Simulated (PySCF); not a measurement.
Species: C5H9O (doublet state).
Structure used (GFN2-xTB), in Å, numbered top down from 1:
```
atom  x, y, z in Å
O1    -1.6268   -0.9572    1.3088
C2    -1.8108   -0.6803   -0.0558
C3    -0.4829   -0.5551   -0.8213
C4     0.3483    0.5462   -0.3003
C5     1.7320    0.9572   -0.5428
C6     1.2375    0.6520    0.8634
H7    -1.0475   -0.2763    1.6722
H8    -2.3943   -1.5140   -0.4535
H9    -2.3917    0.2447   -0.1856
H10   -0.6942   -0.3986   -1.8819
H11    0.0551   -1.5111   -0.7212
H12    1.9420    1.9928   -0.7759
H13    2.4164    0.2696   -1.0292
H14    1.5783   -0.2519    1.3604
H15    1.1344    1.4901    1.5409
```

The hyperfine couplings belong to this conformer and change with its torsions.

Identity: `OCC[C]1CC1` [radical].

Theory: UKS B3LYP, pcH-1 on C H O, non-relativistic, mean-field spin-orbit, GIAO (PySCF). One conformer (not necessarily the lowest) at the GFN2-xTB geometry, without solvent, vibrations or thermal averaging. A GFN2-xTB geometry isn't a minimum of the functional, and hyperfine couplings can be far from their values at a DFT geometry. No stability test was run, so a lower SCF solution isn't excluded.

Q: Predict the first-order ENDOR lines of H10/H11, H12/H13/H14/H15, H8/H9 and H7 under fast tumbling at B = 3356.2 mT (W band).

A: ν± = |νn ± a/2|, one line for each electron-spin manifold; νn = |g_N| × 7.62259 MHz/T × B.

```json
{"nuclei": "H10/H11", "isotope": "1H", "g_N": "5.5857", "νn (MHz)": "142.90", "a_iso (MHz)": "67.93", "lower line (MHz)": "108.93", "upper line (MHz)": "176.86"}
{"nuclei": "H12/H13/H14/H15", "isotope": "1H", "g_N": "5.5857", "νn (MHz)": "142.90", "a_iso (MHz)": "63.00", "lower line (MHz)": "111.40", "upper line (MHz)": "174.40"}
{"nuclei": "H8/H9", "isotope": "1H", "g_N": "5.5857", "νn (MHz)": "142.90", "a_iso (MHz)": "-1.11", "lower line (MHz)": "142.34", "upper line (MHz)": "143.45"}
{"nuclei": "H7", "isotope": "1H", "g_N": "5.5857", "νn (MHz)": "142.90", "a_iso (MHz)": "0.54", "lower line (MHz)": "142.63", "upper line (MHz)": "143.17"}
```

Q: Which pairs are centred on the nuclear Larmor frequency, and which on half the coupling?

A: Centred on νn, since |a| < 2νn: H10/H11, H12/H13/H14/H15, H8/H9 and H7. No pair has |a| > 2νn.

Nuclei that the bonding pattern makes equivalent are averaged, as if the motion that swaps them (rotation, inversion, ring flip) were fast. The 1H value of +67.9 MHz is a mean of couplings from 14.0 to 121.9 MHz in this one geometry, not an average over conformers. The 1H value of +63.0 MHz is a mean of couplings from 49.3 to 79.8 MHz in this one geometry, not an average over conformers.

Largest spin populations (Mulliken): C4 (+0.92) and H11 (+0.06). No atom but C4 exceeds +0.15. The angles at C4 add up to 328.1°, so it is pyramidal.

Cost: the PySCF run behind this (15 atoms in its input) took 78 s of wall time on one thread of Intel Xeon at 2.5 GHz, with a peak memory of 0.96 GiB. The host was shared, so the time is rough.
